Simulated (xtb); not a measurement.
xtb was given this input:
```
$ xtb mol.xyz --gfn 2 --chrg 2 --uhf 2 --json

# file mol.xyz
8

Si    -1.14690000     0.11660000    -0.01720000
Si     1.14690000    -0.11660000     0.01720000
H     -1.78900000    -0.78290000    -0.98080000
H     -1.56870000     1.47340000    -0.37910000
H     -1.76070000    -0.17030000     1.28310000
H      1.56870000    -1.47340000     0.37910000
H      1.78900000     0.78290000     0.98080000
H      1.76070000     0.17030000    -1.28310000
```

Task: Predict the partial charges in atom order from GFN2-xTB in xtb.

Result: Si1 0.54, Si2 0.54, H3 0.15, H4 0.15, H5 0.15, H6 0.15, H7 0.15, H8 0.15

Task: Give the total energy at the level GFN2-xTB.

Result: -5.291232 Ha
